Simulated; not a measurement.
# Molecular dynamics of CH$_{5}$B

The input (input.yaml):

```yaml
crystal:
  periodic: [false, false, false]
  atoms:
    - { symbol: B, position_ang: [0.019775, 0.016221, -0.011815] }
    - { symbol: H, position_ang: [0.003216, -0.0413, 1.197898] }
    - { symbol: C, position_ang: [1.36234, 0.077979, -0.78812] }
    - { symbol: H, position_ang: [1.608963, -1.000166, -0.914654] }
    - { symbol: H, position_ang: [1.306476, 0.490508, -1.806381] }
    - { symbol: H, position_ang: [2.210767, 0.511862, -0.238344] }
    - { symbol: H, position_ang: [-1.036937, -0.055204, -0.599384] }
basis:
  gaussian: { orbitals: def2-SVP }
hamiltonian:
  xc: r2scan
  dispersion: d4
md:
  timestep: 0.5
  n_steps: 250
  ensemble: nvt_langevin
  temperature: 300.0
  initial_velocities: maxwell_boltzmann
  seed: 566625
  friction: 0.005
  masses: [{ species: H, mass: 10.0 }]
```

Run as:

```bash
$ dft run input.yaml --threads 1 --pin off --max-ram 2048MiB --backend cpu --events-out ev --progress --plain --runs-dir out
```

It starts from a relaxed structure.

Output, in part (one step line in 3, the closing report, with atoms numbered from 0):

```
md step     0: t =     0.00 fs  T =   257.1 K  F+E_penalty+E_count = -1791.50936108 eV  E_kin = 0.232668 eV  (22 SCF iters)
md step     3: t =     1.50 fs  T =   259.3 K  F+E_penalty+E_count = -1791.50557671 eV  E_kin = 0.234631 eV  (21 SCF iters)
md step     6: t =     3.00 fs  T =   257.9 K  F+E_penalty+E_count = -1791.49383960 eV  E_kin = 0.233344 eV  (21 SCF iters)
md step     9: t =     4.50 fs  T =   251.9 K  F+E_penalty+E_count = -1791.47528452 eV  E_kin = 0.227897 eV  (21 SCF iters)
md step    12: t =     6.00 fs  T =   229.8 K  F+E_penalty+E_count = -1791.45362099 eV  E_kin = 0.207901 eV  (21 SCF iters)
md step    15: t =     7.50 fs  T =   207.2 K  F+E_penalty+E_count = -1791.43008653 eV  E_kin = 0.187490 eV  (21 SCF iters)
md step    18: t =     9.00 fs  T =   169.6 K  F+E_penalty+E_count = -1791.40875997 eV  E_kin = 0.153495 eV  (21 SCF iters)
md step    21: t =    10.50 fs  T =   144.4 K  F+E_penalty+E_count = -1791.39226102 eV  E_kin = 0.130621 eV  (21 SCF iters)
md step    24: t =    12.00 fs  T =   137.3 K  F+E_penalty+E_count = -1791.37931174 eV  E_kin = 0.124227 eV  (21 SCF iters)
md step    27: t =    13.50 fs  T =   111.7 K  F+E_penalty+E_count = -1791.36893767 eV  E_kin = 0.101083 eV  (21 SCF iters)
md step    30: t =    15.00 fs  T =    99.7 K  F+E_penalty+E_count = -1791.36013702 eV  E_kin = 0.090166 eV  (21 SCF iters)
md step    33: t =    16.50 fs  T =    88.6 K  F+E_penalty+E_count = -1791.35161174 eV  E_kin = 0.080208 eV  (21 SCF iters)
md step    36: t =    18.00 fs  T =    84.6 K  F+E_penalty+E_count = -1791.34435026 eV  E_kin = 0.076577 eV  (21 SCF iters)
md step    39: t =    19.50 fs  T =    88.8 K  F+E_penalty+E_count = -1791.33780994 eV  E_kin = 0.080342 eV  (21 SCF iters)
md step    42: t =    21.00 fs  T =    84.3 K  F+E_penalty+E_count = -1791.33258869 eV  E_kin = 0.076280 eV  (21 SCF iters)
md step    45: t =    22.50 fs  T =   101.3 K  F+E_penalty+E_count = -1791.32936375 eV  E_kin = 0.091642 eV  (21 SCF iters)
md step    48: t =    24.00 fs  T =   120.3 K  F+E_penalty+E_count = -1791.33050494 eV  E_kin = 0.108815 eV  (21 SCF iters)
md step    51: t =    25.50 fs  T =   127.8 K  F+E_penalty+E_count = -1791.33575666 eV  E_kin = 0.115610 eV  (21 SCF iters)
md step    54: t =    27.00 fs  T =   144.3 K  F+E_penalty+E_count = -1791.34295468 eV  E_kin = 0.130607 eV  (21 SCF iters)
md step    57: t =    28.50 fs  T =   158.6 K  F+E_penalty+E_count = -1791.35104289 eV  E_kin = 0.143481 eV  (21 SCF iters)
md step    60: t =    30.00 fs  T =   188.5 K  F+E_penalty+E_count = -1791.35878550 eV  E_kin = 0.170569 eV  (21 SCF iters)
md step    63: t =    31.50 fs  T =   191.2 K  F+E_penalty+E_count = -1791.36868905 eV  E_kin = 0.173000 eV  (21 SCF iters)
md step    66: t =    33.00 fs  T =   196.0 K  F+E_penalty+E_count = -1791.38057840 eV  E_kin = 0.177358 eV  (23 SCF iters)
md step    69: t =    34.50 fs  T =   204.7 K  F+E_penalty+E_count = -1791.38931523 eV  E_kin = 0.185238 eV  (21 SCF iters)
md step    72: t =    36.00 fs  T =   202.3 K  F+E_penalty+E_count = -1791.39456917 eV  E_kin = 0.183062 eV  (21 SCF iters)
md step    75: t =    37.50 fs  T =   219.0 K  F+E_penalty+E_count = -1791.39820904 eV  E_kin = 0.198192 eV  (21 SCF iters)
md step    78: t =    39.00 fs  T =   216.1 K  F+E_penalty+E_count = -1791.40248280 eV  E_kin = 0.195513 eV  (21 SCF iters)
md step    81: t =    40.50 fs  T =   243.8 K  F+E_penalty+E_count = -1791.40811439 eV  E_kin = 0.220583 eV  (21 SCF iters)
md step    84: t =    42.00 fs  T =   264.3 K  F+E_penalty+E_count = -1791.41796927 eV  E_kin = 0.239154 eV  (21 SCF iters)
md step    87: t =    43.50 fs  T =   297.3 K  F+E_penalty+E_count = -1791.43028869 eV  E_kin = 0.269045 eV  (21 SCF iters)
md step    90: t =    45.00 fs  T =   299.1 K  F+E_penalty+E_count = -1791.43706411 eV  E_kin = 0.270673 eV  (28 SCF iters)
md step    93: t =    46.50 fs  T =   281.6 K  F+E_penalty+E_count = -1791.43693596 eV  E_kin = 0.254813 eV  (28 SCF iters)
md step    96: t =    48.00 fs  T =   276.6 K  F+E_penalty+E_count = -1791.42889838 eV  E_kin = 0.250272 eV  (28 SCF iters)
md step    99: t =    49.50 fs  T =   267.4 K  F+E_penalty+E_count = -1791.41196793 eV  E_kin = 0.241980 eV  (21 SCF iters)
md step   102: t =    51.00 fs  T =   259.1 K  F+E_penalty+E_count = -1791.39309707 eV  E_kin = 0.234460 eV  (21 SCF iters)
md step   105: t =    52.50 fs  T =   231.7 K  F+E_penalty+E_count = -1791.37660011 eV  E_kin = 0.209620 eV  (21 SCF iters)
md step   108: t =    54.00 fs  T =   229.0 K  F+E_penalty+E_count = -1791.36261856 eV  E_kin = 0.207244 eV  (24 SCF iters)
md step   111: t =    55.50 fs  T =   246.3 K  F+E_penalty+E_count = -1791.35586257 eV  E_kin = 0.222868 eV  (21 SCF iters)
md step   114: t =    57.00 fs  T =   245.2 K  F+E_penalty+E_count = -1791.35643349 eV  E_kin = 0.221863 eV  (22 SCF iters)
md step   117: t =    58.50 fs  T =   251.8 K  F+E_penalty+E_count = -1791.36192749 eV  E_kin = 0.227819 eV  (21 SCF iters)
md step   120: t =    60.00 fs  T =   258.6 K  F+E_penalty+E_count = -1791.36648784 eV  E_kin = 0.233965 eV  (28 SCF iters)
md step   123: t =    61.50 fs  T =   294.1 K  F+E_penalty+E_count = -1791.36473865 eV  E_kin = 0.266115 eV  (28 SCF iters)
md step   126: t =    63.00 fs  T =   303.6 K  F+E_penalty+E_count = -1791.35411570 eV  E_kin = 0.274693 eV  (28 SCF iters)
md step   129: t =    64.50 fs  T =   302.6 K  F+E_penalty+E_count = -1791.33351353 eV  E_kin = 0.273796 eV  (28 SCF iters)
md step   132: t =    66.00 fs  T =   251.8 K  F+E_penalty+E_count = -1791.30239085 eV  E_kin = 0.227819 eV  (28 SCF iters)
md step   135: t =    67.50 fs  T =   224.4 K  F+E_penalty+E_count = -1791.26495461 eV  E_kin = 0.203018 eV  (28 SCF iters)
md step   138: t =    69.00 fs  T =   184.0 K  F+E_penalty+E_count = -1791.22925004 eV  E_kin = 0.166470 eV  (21 SCF iters)
md step   141: t =    70.50 fs  T =   156.8 K  F+E_penalty+E_count = -1791.21006455 eV  E_kin = 0.141881 eV  (21 SCF iters)
md step   144: t =    72.00 fs  T =   170.9 K  F+E_penalty+E_count = -1791.20631907 eV  E_kin = 0.154651 eV  (21 SCF iters)
md step   147: t =    73.50 fs  T =   171.4 K  F+E_penalty+E_count = -1791.21062870 eV  E_kin = 0.155106 eV  (21 SCF iters)
md step   150: t =    75.00 fs  T =   191.1 K  F+E_penalty+E_count = -1791.22436508 eV  E_kin = 0.172914 eV  (27 SCF iters)
md step   153: t =    76.50 fs  T =   192.7 K  F+E_penalty+E_count = -1791.24003761 eV  E_kin = 0.174372 eV  (27 SCF iters)
md step   156: t =    78.00 fs  T =   205.3 K  F+E_penalty+E_count = -1791.25533678 eV  E_kin = 0.185737 eV  (28 SCF iters)
md step   159: t =    79.50 fs  T =   237.4 K  F+E_penalty+E_count = -1791.26828909 eV  E_kin = 0.214779 eV  (27 SCF iters)
md step   162: t =    81.00 fs  T =   287.3 K  F+E_penalty+E_count = -1791.28355761 eV  E_kin = 0.259933 eV  (27 SCF iters)
md step   165: t =    82.50 fs  T =   311.5 K  F+E_penalty+E_count = -1791.29839834 eV  E_kin = 0.281844 eV  (27 SCF iters)
md step   168: t =    84.00 fs  T =   319.1 K  F+E_penalty+E_count = -1791.31525235 eV  E_kin = 0.288722 eV  (27 SCF iters)
md step   171: t =    85.50 fs  T =   338.1 K  F+E_penalty+E_count = -1791.33581560 eV  E_kin = 0.305885 eV  (27 SCF iters)
md step   174: t =    87.00 fs  T =   351.0 K  F+E_penalty+E_count = -1791.35637416 eV  E_kin = 0.317621 eV  (27 SCF iters)
md step   177: t =    88.50 fs  T =   404.2 K  F+E_penalty+E_count = -1791.38236271 eV  E_kin = 0.365724 eV  (27 SCF iters)
md step   180: t =    90.00 fs  T =   395.6 K  F+E_penalty+E_count = -1791.40537875 eV  E_kin = 0.357932 eV  (27 SCF iters)
md step   183: t =    91.50 fs  T =   394.7 K  F+E_penalty+E_count = -1791.42115352 eV  E_kin = 0.357138 eV  (28 SCF iters)
md step   186: t =    93.00 fs  T =   399.1 K  F+E_penalty+E_count = -1791.42409513 eV  E_kin = 0.361143 eV  (28 SCF iters)
md step   189: t =    94.50 fs  T =   420.3 K  F+E_penalty+E_count = -1791.41352196 eV  E_kin = 0.380308 eV  (28 SCF iters)
md step   192: t =    96.00 fs  T =   404.7 K  F+E_penalty+E_count = -1791.39271435 eV  E_kin = 0.366185 eV  (28 SCF iters)
md step   195: t =    97.50 fs  T =   376.6 K  F+E_penalty+E_count = -1791.36482340 eV  E_kin = 0.340783 eV  (21 SCF iters)
md step   198: t =    99.00 fs  T =   342.2 K  F+E_penalty+E_count = -1791.33557767 eV  E_kin = 0.309646 eV  (21 SCF iters)
md step   201: t =   100.50 fs  T =   291.3 K  F+E_penalty+E_count = -1791.30836794 eV  E_kin = 0.263532 eV  (21 SCF iters)
md step   204: t =   102.00 fs  T =   281.8 K  F+E_penalty+E_count = -1791.28883736 eV  E_kin = 0.255017 eV  (21 SCF iters)
md step   207: t =   103.50 fs  T =   281.9 K  F+E_penalty+E_count = -1791.27803128 eV  E_kin = 0.255113 eV  (28 SCF iters)
md step   210: t =   105.00 fs  T =   266.5 K  F+E_penalty+E_count = -1791.27520577 eV  E_kin = 0.241125 eV  (28 SCF iters)
md step   213: t =   106.50 fs  T =   280.1 K  F+E_penalty+E_count = -1791.28081442 eV  E_kin = 0.253458 eV  (27 SCF iters)
md step   216: t =   108.00 fs  T =   261.9 K  F+E_penalty+E_count = -1791.28912269 eV  E_kin = 0.237008 eV  (27 SCF iters)
md step   219: t =   109.50 fs  T =   303.2 K  F+E_penalty+E_count = -1791.29638215 eV  E_kin = 0.274348 eV  (27 SCF iters)
md step   222: t =   111.00 fs  T =   317.6 K  F+E_penalty+E_count = -1791.29409663 eV  E_kin = 0.287368 eV  (27 SCF iters)
md step   225: t =   112.50 fs  T =   285.4 K  F+E_penalty+E_count = -1791.27999084 eV  E_kin = 0.258226 eV  (27 SCF iters)
md step   228: t =   114.00 fs  T =   238.5 K  F+E_penalty+E_count = -1791.25674270 eV  E_kin = 0.215826 eV  (27 SCF iters)
md step   231: t =   115.50 fs  T =   216.4 K  F+E_penalty+E_count = -1791.23617627 eV  E_kin = 0.195844 eV  (21 SCF iters)
md step   234: t =   117.00 fs  T =   201.5 K  F+E_penalty+E_count = -1791.23016701 eV  E_kin = 0.182325 eV  (21 SCF iters)
md step   237: t =   118.50 fs  T =   233.5 K  F+E_penalty+E_count = -1791.24177835 eV  E_kin = 0.211253 eV  (21 SCF iters)
md step   240: t =   120.00 fs  T =   267.3 K  F+E_penalty+E_count = -1791.26562545 eV  E_kin = 0.241823 eV  (20 SCF iters)
md step   243: t =   121.50 fs  T =   310.6 K  F+E_penalty+E_count = -1791.29205952 eV  E_kin = 0.281047 eV  (28 SCF iters)
md step   246: t =   123.00 fs  T =   341.1 K  F+E_penalty+E_count = -1791.31432863 eV  E_kin = 0.308670 eV  (27 SCF iters)
md step   249: t =   124.50 fs  T =   368.9 K  F+E_penalty+E_count = -1791.32715233 eV  E_kin = 0.333800 eV  (27 SCF iters)
md step   250: t =   125.00 fs  T =   366.1 K  F+E_penalty+E_count = -1791.32942879 eV  E_kin = 0.331271 eV  (24 SCF iters)
Total energy: -1791.32943714 eV, -65.8301426081 hartree
Atom 0 at     0.058509    -0.140276     0.147506 Å, force     0.008145    -0.832783     0.249175 eV/Å
Atom 1 at     0.079721     0.200089     1.326857 Å, force    -0.603646    -0.120287    -0.389535 eV/Å
Atom 2 at     1.280848     0.155997    -0.721682 Å, force     0.353912    -0.542791     0.068917 eV/Å
Atom 3 at     1.613853    -0.773741    -1.252931 Å, force    -0.073088     0.617949     0.165782 eV/Å
Atom 4 at     0.808020     0.789166    -1.480109 Å, force     0.213882     0.401589    -0.575268 eV/Å
Atom 5 at     2.096321     0.667240    -0.201483 Å, force     0.252009     0.088122    -0.262979 eV/Å
Atom 6 at    -0.785444    -0.801990    -0.462017 Å, force    -0.151215     0.388200     0.743907 eV/Å
Dipole moment:     0.098191     0.050311    -0.112003 e Å
```

The run went to its last step. A run of 0.12 ps of so small a system gives no equilibrium averages.

The same pairs are bonded in the first frame and the last. Pairs count as bonded within 1.25 times the sum of covalent radii (0.12 Å more for H–H).

Last frame:

```xyz
7
Properties=species:S:1:pos:R:3
B 0.059 -0.140 0.147
H 0.080 0.200 1.327
C 1.281 0.156 -0.722
H 1.614 -0.774 -1.253
H 0.808 0.789 -1.480
H 2.096 0.667 -0.202
H -0.785 -0.802 -0.462
```

Time of the run: 6.2 min on 1 thread of Arm Neoverse V1 (shared host), peak memory 0.095 GiB.
